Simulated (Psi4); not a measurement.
# A workflow on FLi (SMILES [Li][F])

Aim: a structure relaxation (singlet FLi, CAM-B3LYP/cc-pVDZ), then a single-point energy (doublet FLi+, UCAM-B3LYP/cc-pVDZ), then a geometry optimisation (doublet FLi+, UCAM-B3LYP/cc-pVDZ), then a single-point energy (singlet FLi, CAM-B3LYP/cc-pVDZ) of FLi and its partners. 

Program for the calculation: Psi4 1.11.

**1. Starting point**

FLi: 2 atoms, total charge 0, spin state singlet. As SMILES, `[Li][F]`. The shape comes from a force field and isn't a relaxed structure. The run starts from this shape.

Bond lengths: Li1–F2 1.748 Å.

**2. A structure relaxation at CAM-B3LYP/cc-pVDZ (density fitting) (run 1)**

Input file fli.inp:

```
memory 1600 MB

molecule {
  0 1
  Li    -0.730100     0.214700    -0.384700
  F      0.759600    -0.274900     0.388700
  units angstrom
}

set basis cc-pVDZ

E, wfn = optimize("cam-b3lyp", return_wfn=True)
print_variables()
```

On the command line:

```console
$ psi4 fli.inp fli.out -n 1
```

fli.out:

```text
Psi4 1.11 release

gradient() will perform analytic gradient computation.

   => Loading Basis Set <=

    Name: CC-PVDZ
    Role: ORBITAL
    Keyword: BASIS

         ---------------------------------------------------------
                                   SCF
                              RKS Reference
                        1 Threads,   1525 MiB Core
         ---------------------------------------------------------

  ==> Geometry <==

    Molecular point group: c2v
    Full point group: C_inf_v

    Geometry (in Angstrom), charge = 0, multiplicity = 1:

[... 199 lines left out ...]
    Two-Electron Energy =                  61.0094976767246919
[... 301 lines left out ...]
 Dipole Z            :         -3.1695629            0.7224031           -2.4471598
[... 378 lines left out ...]
                           Total Energy        Delta E     RMS |[F,P]|
[... 222 lines left out ...]
   @DF-RKS iter   6:  -107.38865237912103   -4.30660e-10   1.50249e-07 DIIS
[... 235 lines left out ...]
    One-Electron Energy =                -169.0941771045415294
[... 235 lines left out ...]
 Dipole Z            :         -3.0809278            0.6996125           -2.3813153
[... 353 lines left out ...]
  "SCF TOTAL ENERGY"            =>    -107.388687064309
[... 5 lines left out ...]
  Array Variable Map:
  ----------------------------------------------------------------------------
  "CURRENT DIPOLE"              =>       0.000000000000 ... -2.382352349334 1 by 3
  "CURRENT GRADIENT"            =>       0.000000000000 ... -0.000098926566 2 by 3
  "DFT TOTAL GRADIENT"          =>       0.000000000000 ... -0.000098926566 2 by 3
  "SCF DIPOLE"                  =>       0.000000000000 ... -2.382352349334 1 by 3
  "SCF TOTAL ENERGIES"          =>    -107.388580935205 ... -107.388687064309 1 by 7
  "SCF TOTAL GRADIENT"          =>       0.000000000000 ... -0.000098926566 2 by 3

    Psi4 run time: 0:00:10.85

[set-up sections that repeat, and orbital energies of the middle runs, are left out above]
```

Standard output:

```text
Optimizer: Optimization complete!
```

Run time: 12 s. Hardware: 1 thread of AMD EPYC 7B13 (Zen 3), shared host; peak memory 0.29 GiB.

Steps, from the record of the run:

```
step  energy from the first frame kept (eV)  largest force (eV/Å)
   0                                 0.0000                2.1574
   1                                -0.2071                0.8336
   2                                -0.2203                0.6246
   3                                -0.2266                0.3072
   4                                -0.2283                0.2020
   5                                -0.2289                0.1146
   6                                -0.2292                0.0204
   7                                -0.2292                0.0051
```

After the run. Bond lengths: Li1–F2 1.567 Å.

**3. The doublet cation: the energy at UCAM-B3LYP/cc-pVDZ (density fitting) (run 2)**

Input file input.dat:

```
memory 1600 MB

molecule {
  1 2
  Li
  F 1 1.567123
  symmetry c1
}

set globals {
  reference uks
}

E = energy("cam-b3lyp/cc-pVDZ")
print_variables()
```

On the command line:

```console
$ psi4 -i input.dat -o output.dat -n 1
```

output.dat:

```text
Psi4 1.11 release

   => Loading Basis Set <=

    Name: CC-PVDZ
    Role: ORBITAL
    Keyword: BASIS

         ---------------------------------------------------------
                                   SCF
                              UKS Reference
                        1 Threads,   1525 MiB Core
         ---------------------------------------------------------

  ==> Geometry <==

    Molecular point group: c1
    Full point group: C_inf_v

    Geometry (in Angstrom), charge = 1, multiplicity = 2:

[... 149 lines left out ...]
   @DF-UKS iter   2:  -106.96493193911012   -2.65582e-03   4.67342e-04 DIIS/ADIIS
[... 4 lines left out ...]
  Energy and wave function converged.
[... 12 lines left out ...]
   @S   Observed:                5.000000000E-01
[... 46 lines left out ...]
    Two-Electron Energy =                  56.1269062090530539
[... 27 lines left out ...]
 Dipole X            :         -0.0000000            0.0000000           -0.0000000
[... 26 lines left out ...]
  "SCF TOTAL ENERGY"            =>    -106.965055256193
[... 5 lines left out ...]
  Array Variable Map:
  ----------------------------------------------------------------------------
  "CURRENT DIPOLE"              =>      -0.000000000000 ... -2.005606179363 1 by 3
  "SCF DIPOLE"                  =>      -0.000000000000 ... -2.005606179363 1 by 3
  "SCF TOTAL ENERGIES"          =>    -106.806898254134 ... -106.965055256193 1 by 7

    Psi4 run time: 0:00:01.42
```

Run time: 2.5 s. Hardware: 1 thread of AMD EPYC 7B13 (Zen 3), shared host; peak memory 0.24 GiB.

**4. The doublet cation: a structure relaxation at UCAM-B3LYP/cc-pVDZ (density fitting) (run 3)**

Input file input.inp:

```
memory 1600 MB

molecule mol {
  1 2
  Li
  F 1 r2

  r2 = 1.567123
  symmetry c1
}

set basis cc-pVDZ
set reference uks

opt('cam-b3lyp')
```

On the command line:

```console
$ psi4 -n 1 input.inp input.out
```

input.out:

```text
Psi4 1.11 release

gradient() will perform analytic gradient computation.

   => Loading Basis Set <=

    Name: CC-PVDZ
    Role: ORBITAL
    Keyword: BASIS

         ---------------------------------------------------------
                                   SCF
                              UKS Reference
                        1 Threads,   1525 MiB Core
         ---------------------------------------------------------

  ==> Geometry <==

    Molecular point group: c1
    Full point group: C_inf_v

    Geometry (in Angstrom), charge = 1, multiplicity = 2:

[... 479 lines left out ...]
   @DF-UKS iter   2:  -106.97879548009902   -1.98131e-05   2.10782e-04 ADIIS/DIIS
[... 257 lines left out ...]
   @DF-UKS iter   1:  -106.98374335722389   -6.32986e-03   7.87505e-05 DIIS
[... 298 lines left out ...]
 Dipole Z            :         -3.2444181            0.8418602           -2.4025579
[... 435 lines left out ...]
    One-Electron Energy =                -159.9338479299497635
[... 448 lines left out ...]
   @S^2 Expected:                7.500000000E-01
[... 450 lines left out ...]
   @DF-UKS iter   2:  -106.98672802560827   -8.10346e-09   5.20312e-06 DIIS
[... 408 lines left out ...]
	  Convergence Criteria     1.00e-06 *    3.00e-04 *             o    1.20e-03 *             o
[... 4 lines left out ...]
Next Geometry in Ang
	Fragment 1 (Ang)

	   Li   0.0000000000   0.0000000000  -1.4991195976
	    F   0.0000000000   0.0000000000   0.5536634270

    Final optimized geometry and variables:
    Molecular point group: c1
    Full point group: C_inf_v

    Geometry (in Angstrom), charge = 1, multiplicity = 2:

    LI
    F             1          r2

    r2        =    2.0526340138

    Psi4 run time: 0:00:17.30

[set-up sections that repeat, and orbital energies of the middle runs, are left out above]
```

Standard output:

```text
Optimizer: Optimization complete!
```

Run time: 19 s. Hardware: 1 thread of AMD EPYC 7B13 (Zen 3), shared host; peak memory 0.29 GiB.

Steps, from the record of the run:

```
step  energy from the first frame kept (eV)  largest force (eV/Å)
   0                                 0.0000                3.8638
   1                                -0.3742                1.7245
   2                                -0.5087                0.8482
   3                                -0.5538                0.4922
   4                                -0.5787                0.2397
   5                                -0.5859                0.1291
   6                                -0.5889                0.0550
   7                                -0.5896                0.0255
   8                                -0.5897                0.0094
   9                                -0.5897                0.0025
  10                                -0.5898                0.0007
```

After the run. Bond lengths: Li1–F2 2.053 Å.

**5. The energy at CAM-B3LYP/cc-pVDZ (density fitting) (run 4)**

Input file input.dat:

```
memory 1600 MB

molecule {
  Li    -0.919375     0.276907    -0.482965
  F      0.829498    -0.297872     0.424989
  units angstrom
}

set basis cc-pVDZ
set reference rks

result = energy("cam-b3lyp")
```

On the command line:

```console
$ psi4 -n 1 input.dat output.dat
```

output.dat:

```text
Psi4 1.11 release

   => Loading Basis Set <=

    Name: CC-PVDZ
    Role: ORBITAL
    Keyword: BASIS

         ---------------------------------------------------------
                                   SCF
                              RKS Reference
                        1 Threads,   1525 MiB Core
         ---------------------------------------------------------

  ==> Geometry <==

    Molecular point group: c2v
    Full point group: C_inf_v

    Geometry (in Angstrom), charge = 0, multiplicity = 1:

[... 89 lines left out ...]
    Weights Tolerance      =       1.00E-15
[... 62 lines left out ...]
   @DF-RKS iter   2:  -105.50073328212497    1.70826e+00   1.30771e-01 ADIIS
[... 3 lines left out ...]
   @DF-RKS iter   6:  -107.34970374734320   -6.98762e-06   8.29408e-06 DIIS
[... 28 lines left out ...]
    Final Occupation by Irrep:
[... 11 lines left out ...]
    Two-Electron Energy =                  60.0063580854281255
[... 3 lines left out ...]
    Total Energy =                       -107.3497038037509128
[... 1 line left out ...]
Computation Completed

Properties will be evaluated at   0.000000,   0.000000,   0.000000 [a0]

Properties computed using the SCF density matrix

 Multipole Moments:

 ------------------------------------------------------------------------------------
     Multipole            Electronic (a.u.)      Nuclear  (a.u.)        Total (a.u.)
 ------------------------------------------------------------------------------------

 L = 1.  Multiply by 2.5417464519 to convert [e a0] to [Debye]
 Dipole X            :          0.0000000            0.0000000            0.0000000
 Dipole Y            :          0.0000000            0.0000000            0.0000000
 Dipole Z            :         -3.9359374            0.9168292           -3.0191082
 Magnitude           :                                                    3.0191082

 ------------------------------------------------------------------------------------

	total time  =          2 seconds =       0.03 minutes

    Psi4 run time: 0:00:01.35
```

It took 2.5 s on 1 thread of AMD EPYC 7B13 (Zen 3), shared host; peak memory 0.24 GiB.

**6. Summary of results**

```
                                                               quantity          value
                      run 1, CAM-B3LYP/cc-pVDZ: total energy at the end  -107.38869 Eh
                                run 1, CAM-B3LYP/cc-pVDZ: dipole moment         6.06 D
                                  run 1, CAM-B3LYP/cc-pVDZ: HOMO energy       -9.25 eV
                                  run 1, CAM-B3LYP/cc-pVDZ: LUMO energy       -0.79 eV
                                run 1, CAM-B3LYP/cc-pVDZ: HOMO–LUMO gap        8.46 eV
                                  run 1, CAM-B3LYP/cc-pVDZ: bond length        1.567 Å
                                    doublet cation, run 2: total energy  -106.96506 Eh
              doublet cation, run 2: HOMO energy (highest over α and β)      -22.64 eV
               doublet cation, run 2: LUMO energy (lowest over α and β)      -14.16 eV
                                            doublet cation, run 2: ⟨S²⟩          0.751
                         doublet cation, run 3: total energy at the end  -106.98673 Eh
              doublet cation, run 3: HOMO energy (highest over α and β)      -20.95 eV
               doublet cation, run 3: LUMO energy (lowest over α and β)      -12.42 eV
                                     doublet cation, run 3: bond length        2.053 Å
                                            doublet cation, run 3: ⟨S²⟩          0.751
                                 run 4, CAM-B3LYP/cc-pVDZ: total energy  -107.34970 Eh
                                run 4, CAM-B3LYP/cc-pVDZ: dipole moment         7.67 D
                                  run 4, CAM-B3LYP/cc-pVDZ: HOMO energy       -7.80 eV
                                  run 4, CAM-B3LYP/cc-pVDZ: LUMO energy       -1.14 eV
                                run 4, CAM-B3LYP/cc-pVDZ: HOMO–LUMO gap        6.65 eV
adiabatic ionisation energy (to the doublet cation, no zero-point term)      10.938 eV
```

The adiabatic ionisation energy (to the doublet cation, no zero-point term) is 10.94 eV (1055 kJ/mol). The optimisation (run 1, CAM-B3LYP/cc-pVDZ) took 8 steps and changed the energy by -0.229 eV. The optimisation (doublet cation, run 3) took 11 steps and changed the energy by -0.590 eV.
